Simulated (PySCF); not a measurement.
Match the calculated data to a structure.

All candidates are C5H7N.

| technique | computed result |
| --- | --- |
| UV, strongest line | among the 8 lowest singlet transitions: S8 at 7.05 eV (176 nm, f = 0.512) [TDDFT PBE0/def2-SVPD] |
| Polarisability | 68.6 au [PBE0/def2-SVPD] |
| Dipole | 1.91 D [PBE0/def2-SVPD] |
| UV, first state | lowest singlet excitation: 4.56 eV (272 nm, f = 0.024) [TDDFT PBE0/def2-SVPD] |
| Triplet | lowest triplet excitation (Tamm–Dancoff): 3.45 eV [TDA PBE0/def2-SVPD] |
| Rotational structure | rotational constants A, B, C: 11.565, 1.980, 1.724 GHz [GFN2-xTB] |

The electronic properties come from PySCF, for the isolated species, density fitting. Levels stand in brackets. Geometry: GFN2-xTB, one conformer, isolated molecule.

Problem. Which candidate is it?
A. `C=C[C@@H](C)C#N`
B. `C=C1C=C1CN`
C. `C=C(C)[C@H]1C=N1`

Solution. B. It is `C=C1C=C1CN`. Numbering: `[CH2:1]=[C:2]1[CH:3]=[C:4]1[CH2:5][NH2:6]`. Its formula, C5H7N, gives 3 degrees of unsaturation: 1 ring and 2 π bonds in the structure found. S1 is mainly HOMO→LUMO (weight 0.98); the largest Löwdin shares of the orbital it empties are 0.39 on the terminal =CH2 carbon, 0.25 on a fully substituted alkene carbon, 0.13 on the alkene CH carbon and 0.11 on a fully substituted alkene carbon, of the orbital it fills 0.37 on the alkene CH carbon, 0.34 on a fully substituted alkene carbon, 0.08 on a vinylic hydrogen and 0.07 on the sp3 carbon bound to nitrogen. The optimised geometry has point group Cs and is an asymmetric top.

The others, at the same levels:
- `C=C[C@@H](C)C#N` fails: its computed lowest singlet excitation is 7.36 eV (169 nm, f = 0.297) (against 4.56 eV), lowest triplet excitation (Tamm–Dancoff) is 4.46 eV (against 3.45 eV) and static isotropic polarisability is 63.4 au (against 68.6 au).
- `C=C(C)[C@H]1C=N1` fails: its computed lowest singlet excitation is 4.40 eV (282 nm, f = 0.004) (against 4.56 eV), lowest triplet excitation (Tamm–Dancoff) is 3.78 eV (against 3.45 eV) and static isotropic polarisability is 64.2 au (against 68.6 au).

Each candidate is one conformer, not necessarily the lowest. Dipoles, sizes and rotational constants follow the conformer. The torsions of the flexible species, by atom-mapped SMILES:
- `[CH2:1]=[C:2]1[CH:3]=[C:4]1[CH2:5][NH2:6]`: C3–C4–C5–N6 0°, H–N6–C5–C4 -59°, H–N6–C5–C4 59°
- `[CH2:1]=[CH:2][C@@H:3]([CH3:4])[C:5]#[N:6]`: C1–C2–C3–C4 118°
- `[CH2:1]=[C:2]([CH3:3])[C@H:4]1[CH:5]=[N:6]1`: C1–C2–C4–C5 153°

Cost: 3 timed runs behind this (TDDFT PBE0/def2-SVPD; inputs of 13 atoms) needed 19 to 28 s of wall time each, on one thread of Intel Xeon Platinum 8259CL (where recorded). Some hosts were shared, so the times are rough.
